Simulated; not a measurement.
Input file for the program: R-B3LYP/def2-TZVPPD on CH2O (SMILES C=O) with ghost functions, monomers drawn apart or pushed together. Files ending in .json are basis or fitting sets from the Basis Set Exchange.

Input:
```yaml
crystal:
  periodic: [false, false, false]
  atoms:
    - {symbol: C, position_ang: [0.61280343, -0.32296795, 5.74660348]}
    - {symbol: O, position_ang: [-0.43292058, -0.05421192, 6.26805897]}
    - {symbol: H, position_ang: [0.88156419, -1.35970804, 5.46665793]}
    - {symbol: H, position_ang: [1.36990334, 0.45017495, 5.51320530]}
basis:
  gaussian:
    orbitals: def2-TZVPPD.json
    ghost_atoms:
      - {symbol: N, position_ang: [-0.34312846, 0.10551158, -0.85592625]}
      - {symbol: N, position_ang: [0.26455742, -0.08135483, 0.03025079]}
hamiltonian:
  xc: {name: B3LYP}
scf: {lower_state_search: off}
```

It printed:

```
WARN dft: RAYON_NUM_THREADS=2 ignored (pool sized by the plan → 2); use --threads N
Functional definition: B3LYP
these checks for a lower state are left out or cut short: stability, starts, cluster_reference, orbital_swaps, neighbouring_geometries, increment
integrals: 0.05 GiB planned
830 factors; their error is unknown
mean field: 0.56 GiB planned
mean field evaluation 1: about -3113.8353 eV, gradient 4.4e1 eV
mean field evaluation 2: about -3105.2316 eV, gradient 8.1e1 eV
mean field evaluation 4: about -3117.2108 eV, gradient 2.9e0 eV
mean field evaluation 8: about -3117.2259 eV, gradient 6.0e-2 eV
mean field -3117.22588103 eV, -114.5559381961 hartree, gradient 5.1e-6 eV, S^2 0.000000; 0 other end points of the search recorded, 0 dependent functions left out
reference -3117.22609529 eV, -114.5559460701 hartree; 8, 8 occupied and 177, 177 virtual orbitals, 830 factors
Total energy: -3117.22609529 eV, -114.5559460701 hartree
Checks for a lower state left out: stability, starts, cluster_reference, orbital_swaps, neighbouring_geometries, increment
```

Self-consistency was reached.

Cost: around 2.0 core-seconds (rough).
